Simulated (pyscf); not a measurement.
Structures and frequencies: ωB97X-D3(BJ)/def2-SVP in PySCF.

PBE/def2-TZVP puts the barrier of `[CH3][N]([CH3])[Ti](=[NH])[N]([CH3])[CH3]` + `[NH3]` → `[CH3][N]([CH3])[Ti]([NH2])([NH2])[N]([CH3])[CH3]` (addition across a multiple bond or ene-type step; singlet surface; H–N broken, N–Ti, H–N formed) at -58.7 kJ/mol and the reaction energy at -194.5 kJ/mol, from the separated reactants. What do r²SCAN/def2-TZVP, B3LYP-D3(BJ)/def2-TZVP, ωB97M-D3(BJ)/def2-TZVP give on the same structures?

r²SCAN: ΔE‡ = -68.9 kJ/mol, ΔE = -216.3 kJ/mol; B3LYP-D3(BJ): ΔE‡ = -58.1 kJ/mol, ΔE = -217.0 kJ/mol; ωB97M-D3(BJ): ΔE‡ = -51.1 kJ/mol, ΔE = -211.6 kJ/mol. PBE's barrier lies among them. Its reaction energy lies over all of them, by 17.1 to 22.5 kJ/mol. On the reactant side the descent ends in an adduct with a N–Ti contact, 147.5 kJ/mol under the separated species and 85.7 kJ/mol under the saddle at ωB97X-D3(BJ)/def2-TZVP. At PBE, r²SCAN, B3LYP-D3(BJ), ωB97M-D3(BJ) the saddle lies under the separated reactants, which points to a path from their complex (located at ωB97X-D3(BJ) alone). What is counted as formed (N–Ti) is already present as a longer contact in the reactant adduct; forming that adduct is a step of its own. At the saddle there is also a short H–Ti contact that neither side keeps. At ωB97X-D3(BJ)/def2-TZVP the barrier from the zero used here is -61.8 kJ/mol. H₃C–N(CH₃)–Ti(=NH)–N(CH₃)–CH₃ lies 78.2 kJ/mol over its isomer H₃C–CH₂–N(CH₂–CH₃)–Ti(=NH)–NH₂ (electronic energy, ωB97M-D3(BJ)/def2-TZVP). One saddle was located; it need not be the lowest between these sides.
